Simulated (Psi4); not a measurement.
**U-r2SCAN/6-311+G(d,p) run of C3H2O+ (SMILES O=C1[CH][CH+]1)**

What is the energy change on altering one bond length of C3H2O+ at U-r2SCAN/6-311+G**? 

Program for the calculation: Psi4 1.11.

1 further run of the same task is left out (set aside as unsound or not needed).

## Step 1: The molecule

C3H2O+: 6 atoms, total charge +1, spin state doublet. As SMILES, `O=C1[CH][CH+]1`. The coordinates come from a GFN2-xTB relaxation.

Bond lengths: O1–C2 1.155 Å, C2–C3 1.476 Å, C2–C4 1.472 Å, C3–C4 1.313 Å, C3–H5 1.077 Å, C4–H6 1.078 Å. Angles: O1–C2–C3 153.1°, O1–C2–C4 154.0°, C3–C2–C4 52.9°, C2–C3–C4 63.4°, C2–C4–C3 63.7°, C2–C3–H5 139.8°, C4–C3–H5 156.8°, C2–C4–H6 139.7°, C3–C4–H6 156.6°.

## Step 2: Energy and gradient at U-r2SCAN/6-311+G(d,p)

File job.inp:

```
memory 1.6 GB

molecule m {
  1 2
  O     -0.63965340    -2.67418923     2.55056335
  C     -0.27644803    -1.11707380     1.06521972
  C      1.36784046     0.38081761    -0.61845067
  C     -1.04904366     0.94093243    -0.64065495
  H      3.32790219     0.53082407    -1.14768737
  H     -2.73059756     1.93870783    -1.20899008
  units au
  symmetry c1
  no_reorient
  no_com
}

set basis 6-311+G**
set reference uks
set puream true
set e_convergence 1e-09
set d_convergence 1e-08
set scf_type pk
set dft_radial_points 99
set dft_spherical_points 590
set maxiter 200

e_tot, wfn = gradient('r2scan', return_wfn=True)
print_variables()
```

Run with:

```
$ psi4 -i job.inp -o job.out -n 1
```

job.out:

```text
[...]
  Running in c1 symmetry.
[...]
  Nuclear repulsion =   96.138104627024305
[...]
  Multiplicity = 2
[...]
  Nalpha       = 14
  Nbeta        = 13
[...]
    Number of basis functions: 100
[...]
   @UKS iter   1:  -190.11536617569914    6.44037e-02   5.39460e-03 DIIS/ADIIS
[...]
   @UKS iter  14:  -190.24907269606501   -1.27898e-12   5.53582e-09 DIIS
[...]
   @S^2 Observed:                7.564187572E-01
[...]
    Orbital Energies [Eh]
    ---------------------
    Alpha Occupied:
       1A    -19.307554     2A    -10.444003     3A    -10.397615
       4A    -10.396702     5A     -1.374878     6A     -1.186124
       7A     -0.857757     8A     -0.817575     9A     -0.759646
      10A     -0.717463    11A     -0.710175    12A     -0.682412
      13A     -0.588910    14A     -0.529857
    Alpha Virtual:
      15A     -0.328479    16A     -0.279806    17A     -0.181766
      18A     -0.145197    19A     -0.136696    20A     -0.111845
      21A     -0.110396    22A     -0.092043    23A     -0.079992
      24A     -0.056619    25A     -0.033522    26A     -0.028182
[...]
  @UKS Final Energy:  -190.24907269606501
   => Energetics <=
    Nuclear Repulsion Energy =             96.1381046270243047
    One-Electron Energy =                -439.5847201504884652
    Two-Electron Energy =                 178.3252297037024334
    DFT Exchange-Correlation Energy =     -25.1276868763032830
    Empirical Dispersion Energy =           0.0000000000000000
    VV10 Nonlocal Energy =                  0.0000000000000000
    Total Energy =                       -190.2490726960650136
[...]
 Multipole Moments:
 ------------------------------------------------------------------------------------
     Multipole            Electronic (a.u.)      Nuclear  (a.u.)        Total (a.u.)
 ------------------------------------------------------------------------------------
 L = 1.  Multiply by 2.5417464519 to convert [e a0] to [Debye]
 Dipole X            :          4.3564769           -4.2658300            0.0906469
 Dipole Y            :         18.0744352          -17.6959245            0.3785107
 Dipole Z            :        -17.2460868           16.8845140           -0.3615729
 Magnitude           :                                                    0.5312459
[...]
  -Total Gradient:
     Atom            X                  Y                   Z
    ------   -----------------  -----------------  -----------------
       1        0.008019701104     0.033536102381    -0.031892898027
       2       -0.011044256628    -0.044738339248     0.042480145766
       3        0.017396485914     0.004157963798    -0.007174143588
       4       -0.013227334993     0.011305829054    -0.007423243432
       5       -0.007116798044    -0.000681386941     0.002019197334
       6        0.005925450015    -0.003773023669     0.002175430033
[...]
```

Wall time 87 s (1 thread of Intel Xeon Platinum 8259CL at 2.50GHz (Skylake/Cascade Lake), shared host); peak memory 0.76 GiB.

## Step 3: The distorted shape: a single-point energy at U-r2SCAN/6-311+G(d,p)

File job.inp:

```
memory 1600 mb

molecule m {
  1 2
  O     -0.857062    -1.454807     1.489720
  C     -0.664862    -0.630817     0.703710
  C      0.205258     0.161833    -0.187250
  C     -1.073702     0.458233    -0.199000
  H      1.761050     0.280900    -0.607330
  H     -1.963542     0.986233    -0.499750
  symmetry c1
  no_reorient
  no_com
}

set {
  basis 6-311+G**
  reference uks
  puream true
  e_convergence 1e-09
  d_convergence 1e-08
  scf_type pk
  dft_radial_points 99
  dft_spherical_points 590
  maxiter 200
}

e_tot, wfn = energy('r2scan', return_wfn=True)
oeprop(wfn, 'MULLIKEN_CHARGES', 'LOWDIN_CHARGES', 'MAYER_INDICES', title='R2SCAN')
print_variables()
```

Run with:

```
$ psi4 -i job.inp -o job.out -n 1
```

job.out, shortened:

```text
[...]
  Running in c1 symmetry.
[...]
  Nuclear repulsion =   94.507574042272438
[...]
  Multiplicity = 2
[...]
  Nalpha       = 14
  Nbeta        = 13
[...]
    Number of basis functions: 100
[...]
   @UKS iter   1:  -189.97008817255534    1.01988e-01   6.16648e-03 ADIIS/DIIS
[...]
   @UKS iter  18:  -190.17754583827056   -2.64322e-12   7.66994e-09 DIIS
[...]
   @S^2 Observed:                7.647510690E-01
[...]
  @UKS Final Energy:  -190.17754583827056
   => Energetics <=
    Nuclear Repulsion Energy =             94.5075740422724380
    One-Electron Energy =                -436.6957521619171985
    Two-Electron Energy =                 177.0123660970023707
    DFT Exchange-Correlation Energy =     -25.0017338156281710
    Empirical Dispersion Energy =           0.0000000000000000
    VV10 Nonlocal Energy =                  0.0000000000000000
    Total Energy =                       -190.1775458382705608
[...]
 Multipole Moments:
 ------------------------------------------------------------------------------------
     Multipole            Electronic (a.u.)      Nuclear  (a.u.)        Total (a.u.)
 ------------------------------------------------------------------------------------
 L = 1.  Multiply by 2.5417464519 to convert [e a0] to [Debye]
 Dipole X            :         30.2059287          -30.7247245           -0.5187958
 Dipole Y            :         20.1142579          -19.7208587            0.3933992
 Dipole Z            :        -24.2814772           24.0286992           -0.2527781
 Magnitude           :                                                    0.6984331
[...]
  Mulliken Charges: (a.u.)
   Center  Symbol    Alpha    Beta     Spin     Total
       1     O     4.25233  3.73457  0.51776  0.01310
       2     C     2.95245  2.97683 -0.02437  0.07072
       3     C     2.92051  2.83708  0.08343  0.24241
       4     C     3.06343  2.89188  0.17154  0.04469
       5     H     0.41960  0.20476  0.21484  0.37564
       6     H     0.39168  0.35487  0.03681  0.25344
   Total alpha = 14.00000, Total beta = 13.00000, Total charge =  1.00000
  Lowdin Charges: (a.u.)
   Center  Symbol    Alpha    Beta     Spin     Total
[...]
```

Wall time 1.7 min (1 thread of Intel Xeon Platinum 8259CL at 2.50GHz (Skylake/Cascade Lake), shared host); peak memory 0.76 GiB.

## Step 4: What came out

At U-r2SCAN/6-311+G**:

| quantity | value |
| --- | --- |
| first shape: total energy | -190.24907 Eh |
| first shape: HOMO energy (highest over α and β) | -14.42 eV |
| first shape: LUMO energy (lowest over α and β) | -12.51 eV |
| first shape: ⟨S²⟩ | 0.756 |
| first shape: largest force on an atom | 3.223 eV/Å |
| distorted shape: total energy | -190.17755 Eh |
| distorted shape: HOMO energy (highest over α and β) | -14.06 eV |
| distorted shape: LUMO energy (lowest over α and β) | -12.31 eV |
| distorted shape: ⟨S²⟩ | 0.765 |
| energy change with the C3–H5 bond stretched from 1.077 to 1.616 Å | 1.946 eV |

**Reading.** With the C3–H5 bond stretched from 1.077 to 1.616 Å the energy rises by 1.95 eV (45 kcal/mol). The first shape isn't relaxed at this level, so the change isn't measured from a minimum. The largest force (first shape) is 3.22 eV/Å: the shape isn't a stationary point for this species at this level.
